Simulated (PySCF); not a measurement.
Predicted microwave data (B3LYP/def2-SVPD in PySCF (dipole) on a GFN2-xTB geometry, gas phase) for one isomer of C5H7N:

```
Rotational constants : A = 8208, B = 2934, C = 2453 MHz
Dipole components    : |μa| = 2.73 D, |μb| = 0.28 D, |μc| = 0.20 D
Inertial defect      : -27.77 u·Å²
κ                    : -0.83
```

Question: Which structure is it? (One computed conformer of each.)
A. `[CH2:1]=[N:2][C@:3]12[CH2:4][C@H:5]1[CH2:6]2` with C1–N2–C3–C4 -177°
B. `[CH2:1]=[C:2]([CH3:3])[CH2:4][C:5]#[N:6]` with C1–C2–C4–C5 113° (methallyl cyanide)
C. `[CH2:1]=[N:2][C@H:3]1[CH2:4][C:5]1=[CH2:6]` with C1–N2–C3–C4 152°
D. `[H]/[N:2]=[CH:3]\[C@:4]12[CH2:5][C@H:6]1[CH2:7]2` with N2–C3–C4–C5 -179°

Answer: D. It is [H]/N=C\[C@]12C[C@H]1C2, an asymmetric top, point group C1. The candidates at the same level (rigid rotor, commonest isotopes):

| SMILES | A (MHz) | B (MHz) | C (MHz) | μa (D) | μb (D) | μc (D) | Δ (u·Å²) | point group | rotor |
| --- | --- | --- | --- | --- | --- | --- | --- | --- | --- |
| [H]/N=C\[C@]12C[C@H]1C2 | 8208 | 2934 | 2453 | 2.73 | 0.28 | 0.20 | -27.77 | C1 | asymmetric top |
| C=C(C)CC#N | 6605 | 2423 | 2082 | 3.27 | 0.66 | 1.86 | -42.30 | C1 | asymmetric top |
| C=N[C@]12C[C@H]1C2 | 8307 | 3103 | 2577 | 0.09 | 1.34 | 0.31 | -27.57 | C1 | asymmetric top |
| C=N[C@H]1CC1=C | 8254 | 2462 | 2063 | 0.26 | 0.20 | 1.29 | -21.54 | C1 | asymmetric top |

`C=C(C)CC#N` has A 20 % too low; `C=N[C@H]1CC1=C` has B 16 % too low; `C=N[C@]12C[C@H]1C2` has B 6 % too high. No structure here is proved a minimum.

Timing: 4 timed runs behind this (TDDFT B3LYP/def2-SVPD; inputs of 13 atoms) took 15 to 30 s of wall time each, on one thread (processor not recorded).
